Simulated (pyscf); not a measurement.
F–Ti(Cl)(Cl)–Cl + hydrogen (H₂) → F–TiH(Cl)–Cl + hydrogen chloride (HCl) (four-centre exchange; singlet surface; Cl–Ti, H–H broken, H–Ti, Cl–H formed). PySCF, gas phase, ωB97X-D3(BJ)/def2-SVP geometries. Energies in kcal/mol from the separated reactants.

```
level                      barrier  reaction energy
----------------------  ----------  ---------------
PBE/def2-TZVP                 38.3            +40.4
r²SCAN/def2-TZVP              40.0            +42.4
B3LYP-D3(BJ)/def2-TZVP  (withheld)            +39.5
PBE0-D3(BJ)/def2-TZVP   (withheld)       (withheld)
M06-2X/def2-TZVP              42.8            +37.6
ωB97M-D3(BJ)/def2-TZVP        41.3            +34.7
```

### Question
Some entries are withheld; supply them.

### Answer

- B3LYP-D3(BJ)/def2-TZVP, barrier: 41.5
- PBE0-D3(BJ)/def2-TZVP, barrier: 38.9
- PBE0-D3(BJ)/def2-TZVP, reaction energy: +38.6

At PBE, r²SCAN this geometry lies under the product side: in single points on another level's saddle the reverse barrier vanishes, and the forward threshold there is about the reaction energy. One saddle was located; it need not be the lowest between these sides.
